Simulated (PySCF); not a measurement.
An unknown gives this computed stick spectrum. Method used: TDDFT CAM-B3LYP/def2-SVPD, vertical, gas phase, core orbitals frozen in the response in PySCF 2.14.0, density-fitted response routines. Geometries: GFN2-xTB, one conformer each.

```csv
state,ν̃ (cm⁻¹),f,"main configurations (H = HOMO, L = LUMO)"
S1,39360,0.0099,H-1→L (95%)
S2,42220,0.272,H→L (92%)
S3,50430,0.0076,"H→L+1 (67%), H→L+4 (14%), H→L+3 (10%)"
S4,54210,0.0014,"H-2→L (75%), H-3→L (14%)"
S5,57490,0.013,"H→L+4 (36%), H→L+1 (25%), H→L+5 (19%)"
S6,59630,0.026,"H-3→L (47%), H-1→L+1 (29%)"
S7,59920,0.038,"H-1→L+1 (42%), H-3→L (33%)"
S8,61790,0.060,H→L+2 (72%)
```

Triplets computed (Tamm–Dancoff): 2.69, 4.03, 6.02 eV.

Question: Which candidate is it? All have the formula C4H9P.
A. `C1CCPC1`
B. `CPC1CC1`
C. `C(/C)(CC)=P\[H]`
D. `CP1CCC1`

Answer: C. Its S1, at 4.88 eV, is the lowest among the candidates; the nearest of the others has S1 at 5.79 eV. S1 is HOMO-1→LUMO (95%). Löwdin shares by element: HOMO carbon 46% or more, phosphorus 40%; LUMO phosphorus 40%, carbon 38% or more, hydrogen 7% or more. At the same level the other candidates give, for their lowest levels:
- `CPC1CC1`: 6.51 eV (f 0.052); 6.70 eV (f 0.093); 7.54 eV (f 0.068); 7.71 eV (f 0.122); 7.86 eV (f 0.010); T1 5.50 eV; HOMO -8.19, LUMO 1.33 eV
- `CP1CCC1`: 5.79 eV (f 0.053); 6.33 eV (f 0.066); 6.41 eV (f 0.006); 6.95 eV (f 0.065); 7.32 eV (f 0.017); T1 4.66 eV; HOMO -7.64, LUMO 1.43 eV
- `C1CCPC1`: 6.21 eV (f 0.035); 6.53 eV (f 0.070); 7.48 eV (f 0.004); 7.55 eV (f 0.163); 7.89 eV (f 0.011); T1 5.28 eV; HOMO -8.10, LUMO 1.20 eV

Conformer computed: `[H]/[P:5]=[C:3](\[CH2:2][CH3:1])[CH3:4]`: C1–C2–C3–C4 87°.

Cost: 4 timed runs behind this (TDDFT CAM-B3LYP/def2-SVPD; inputs of 14 atoms) took 18 to 57 s of wall time each, on one thread of Arm Neoverse V1 or Arm Neoverse V2 (where recorded). Some hosts were shared with other jobs.
